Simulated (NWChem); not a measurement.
acetone (C3H6O); SMILES CC(C)=O

```xyz
10

C     -1.2845    -0.0007    -0.6150
C      0.0000     0.0000     0.1807
C      1.2845     0.0007    -0.6150
O      0.0000     0.0000     1.3877
H     -1.3299    -0.8839    -1.2723
H     -1.3338     0.8851    -1.2683
H     -2.1428    -0.0046     0.0684
H      2.1428     0.0046     0.0684
H      1.3338    -0.8851    -1.2683
H      1.3299     0.8839    -1.2723
```
Atoms are numbered in this order, from 1.

Computed with NWChem. Geometry optimised at PBE0/def2-SVP; all other runs use it. 

| quantity | level | value |
|---|---|---|
| anisotropy (bohr³), static | PBE/def2-SVPD | 13.2 |
| vertical, lowest state with f > 0.02, singlet (eV) | PBE/def2-SVPD, TDA | 5.58 |
| cavity-dispersion-structure term (kcal/mol) in water | PBE0/def2-SVP, SMD | … |
| vertical ionisation energy, ΔSCF (eV) | PBE/def2-SVP | … |
| dipole (D) | PBE0/def2-SVP | … |
| highest harmonic frequency (cm⁻¹) | PBE0/def2-SVP | 3199 |

Problem. Some entries are withheld; supply them.

Solution. 
- cavity-dispersion-structure term (kcal/mol) in water, value: 3.6
- vertical ionisation energy, ΔSCF (eV), value: 9.37
- dipole (D), value: 2.86
